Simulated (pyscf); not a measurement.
Elementary routes open to `[OH][Ga]([Cl])[Cl]` + `[H]` [doublet] in the gas phase (doublet surface):
A. `[OH2]` + `[Cl][Ga][Cl]` [doublet] (Ga–O broken; H–O formed)
B. `[OH][Ga][Cl]` [doublet] + `[ClH]` (Cl–Ga broken; Cl–H formed)

Optimised with ωB97X-D3(BJ)/def2-SVP in PySCF.

**Question.** Rank the routes by free-energy barrier at 600 K, lowest first, for ωB97M-D3(BJ)/def2-TZVP energies (ideal gas, 1 atm, RRHO with modes under 100 cm⁻¹ raised to 100, one conformer, R ln 2 for rigid chiral ones).

**Answer.** A (1.08 eV), B (1.15 eV)

Route A is the fastest of these, ahead of the next by 0.07 eV. The most stable products are those of A (ΔG = -0.94 eV), so kinetics and thermodynamics agree. At 1200 K A is still the fastest. A: On the product side the descent ends in an adduct with a Ga–O contact, 0.74 eV under the separated species and 2.12 eV under the saddle at ωB97X-D3(BJ)/def2-TZVP. B: On the product side the descent ends in a complex (not fully relaxed), 0.29 eV under the separated species and 1.05 eV under the saddle at ωB97X-D3(BJ)/def2-TZVP. Only these routes are compared; each barrier is that of the saddle found, and lower ones may exist. Elements up to Kr have no core potential and no relativistic terms here.
